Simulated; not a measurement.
Input for the program: R-r2SCAN/def2-TZVPPD on CH4O (SMILES CO) with ghost functions, monomers drawn apart or pushed together. Files ending in .json are basis or fitting sets from the Basis Set Exchange.

Input:
```yaml
crystal:
  periodic: [false, false, false]
  atoms:
    - {symbol: C, position_ang: [-0.09959247, -0.64449750, 6.15783649]}
    - {symbol: O, position_ang: [-1.34809668, -0.16335023, 5.68563193]}
    - {symbol: H, position_ang: [0.38432632, -1.31525982, 5.43841907]}
    - {symbol: H, position_ang: [-0.29921332, -1.20769905, 7.06861789]}
    - {symbol: H, position_ang: [0.59323505, 0.16934820, 6.40056998]}
    - {symbol: H, position_ang: [-1.19747404, 0.31643311, 4.86529003]}
basis:
  gaussian:
    orbitals: def2-TZVPPD.json
    ghost_atoms:
      - {symbol: N, position_ang: [0.32021269, 0.45340835, -0.17874948]}
      - {symbol: N, position_ang: [-0.02607307, 0.68265078, 0.82942213]}
hamiltonian:
  xc: {name: r2SCAN}
scf: {lower_state_search: off}
```

The head of its log:

```
WARN dft: RAYON_NUM_THREADS=1 ignored (pool sized by the plan → 1); use --threads N
Functional definition: r2SCAN
these checks for a lower state are left out or cut short: stability, starts, cluster_reference, orbital_swaps, neighbouring_geometries, increment
integrals: 0.09 GiB planned
948 factors; their error is unknown
mean field: 0.77 GiB planned
mean field evaluation 1: about -3142.7591 eV, gradient 5.5e1 eV
mean field evaluation 2: about -3133.5918 eV, gradient 8.8e1 eV
```

Question: What total energy does the run end on?

Answer: -115.7074 hartree.
